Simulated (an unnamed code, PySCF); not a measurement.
Donors bound to Al(Cl)3. Gas-phase values, no solvent. One relaxed conformer stands for each flexible species; it need not be the lowest. Strings in code marks are SMILES.

Quantity: electronic binding energy of the ligand (relaxed singlet parts, no counterpoise or zero-point term), in kJ/mol.

Level 1: frozen-core CCSD(T)/cc-pVTZ // PBE0-D3(BJ)/def2-SVP (unnamed code)
Level 2: PBE-D3(BJ)/def2-TZVP // PBE0-D3(BJ)/def2-SVP (PySCF)
Level 3: TPSSh-D3(BJ)/def2-TZVP // PBE0-D3(BJ)/def2-SVP (PySCF)
Level 4: frozen-core MP2/cc-pVTZ // PBE0-D3(BJ)/def2-SVP (unnamed code)

| species | level 1 | level 2 | level 3 | level 4 |
|---|---|---|---|---|
| CH3CN: [Al(Cl)3(CH3CN)] | 120.5 | 118.5 | 127.7 | 126.0 |
| N(CH3)3: [Al(Cl)3(N(CH3)3)] | 195.3 | 179.8 | 195.2 | 202.9 |
| CH3OH: [Al(Cl)3(CH3OH)] | 139.3 | 128.9 | 139.6 | 143.0 |
